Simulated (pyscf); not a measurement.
# 1,1-elimination: F–CH(F)–O–Si(F)(F)–F → F–C:–O–Si(F)(F)–F [singlet] + HF

Gas phase, singlet surface, charge 0. Bonds broken: C2–F3, C2–H9. Bonds formed: F3–H9. PySCF, gas phase, ωB97X-D3(BJ)/def2-SVP geometries.

Transition state (Å):

```xyz
9

F      1.4147     0.5748     0.4123
C      0.4576     1.0961    -0.3079
F     -0.2063     2.5494     0.8100
O     -0.5300     0.2692    -0.4667
Si    -0.9085    -1.0903     0.4455
F      0.0954    -2.2661     0.0793
F     -2.3844    -1.4893     0.0264
F     -0.8261    -0.7609     1.9934
H      0.2975     2.3025    -0.2832
```

One imaginary mode, 1290i cm⁻¹; descent along it reached the two sides named, in the forms told below.

```csv
bond,change,reactant side (Å),saddle,product side
C2–F3,breaks,1.342,1.950,2.8
C2–H9,breaks,1.101,1.217,1.890
F3–H9,forms,2.003,1.229,0.939
```

Electronic energies relative to the reactant's lowest minimum found (kcal/mol):

```tsv
level	barrier	reaction energy	reverse barrier
ωB97X-D3(BJ)/def2-TZVP	73.0	+60.7	12.3
PBE/def2-TZVP	61.4	+59.8	1.5
r²SCAN/def2-TZVP	66.8	+63.4	3.3
B3LYP-D3(BJ)/def2-TZVP	67.8	+59.3	8.5
PBE0-D3(BJ)/def2-TZVP	71.3	+64.0	7.3
M06-2X/def2-TZVP	77.2	+61.9	15.3
ωB97M-D3(BJ)/def2-TZVP	71.1	+57.9	13.2
HF/def2-TZVP	87.8	+57.0	30.8
```

With ωB97M-D3(BJ)/def2-TZVP energies and thermal terms (ideal gas, 1 atm, RRHO with modes under 100 cm⁻¹ raised to 100, one conformer, R ln 2 for chiral ones without a mode under 150 cm⁻¹), in kcal/mol:

```json
[
 {"T (K)": "298", "ΔH‡": "67.1", "ΔG‡": "66.3", "ΔH": "+53.9", "ΔG": "+42.8"},
 {"T (K)": "600", "ΔH‡": "67.3", "ΔG‡": "65.5", "ΔH": "+54.6", "ΔG": "+31.1"},
 {"T (K)": "900", "ΔH‡": "67.2", "ΔG‡": "64.6", "ΔH": "+54.4", "ΔG": "+19.4"},
 {"T (K)": "1200", "ΔH‡": "66.9", "ΔG‡": "63.8", "ΔH": "+53.9", "ΔG": "+7.8"}
]
```

On the product side the descent ends in a bound adduct (not fully relaxed), 8.8 kcal/mol under the separated species and 21.1 kcal/mol under the saddle at ωB97X-D3(BJ)/def2-TZVP. The same reactants have a lower exit, to O=CH–F + F–Si(F)(F)–F (barrier +27.6 kcal/mol at ωB97M-D3(BJ)/def2-TZVP, against +71.1 kcal/mol here). One saddle was located; it need not be the lowest between these sides.
